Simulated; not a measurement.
We consider CaCO3 (R-3c, No. 167), described by RPBE (PAW).

Settings: plane-wave cutoff 520 eV, 8×8×8 k mesh, Fermi–Dirac smearing 0.01 eV, scalar-relativistic PAW data made under PBE.

A third-order Birch–Murnaghan fit to the energies gives V0 = 13.276 Å³/atom, B0 = 62.0 GPa, B′ = 4.6.

| V (Å³/atom) | P (GPa) |
|---|---|
| 12.745 | ? |
| 13.011 | 1.316 |
| 13.276 | -0.008 |
| 13.542 | ? |
| 13.807 | -2.223 |

Question: Estimate the withheld pressures from this fit; the answers are the runs' own values.

Answer: 
- 12.745, P (GPa): 2.775
- 13.542, P (GPa): -1.175

The formula P = (3/2) B0 (x^(7/3) − x^(5/3)) [1 + (3/4)(B′ − 4)(x^(2/3) − 1)] with x = V0/V meets the computed pressures within 0.01 GPa when these rounded values are put in.

Shape and atoms are relaxed at each volume.

Note: the volume lies 8 % above that of the published cell; the bulk modulus comes from volumes at which shape and atoms were relaxed.

Computed values are for the static lattice.

The program is a first-principles code.
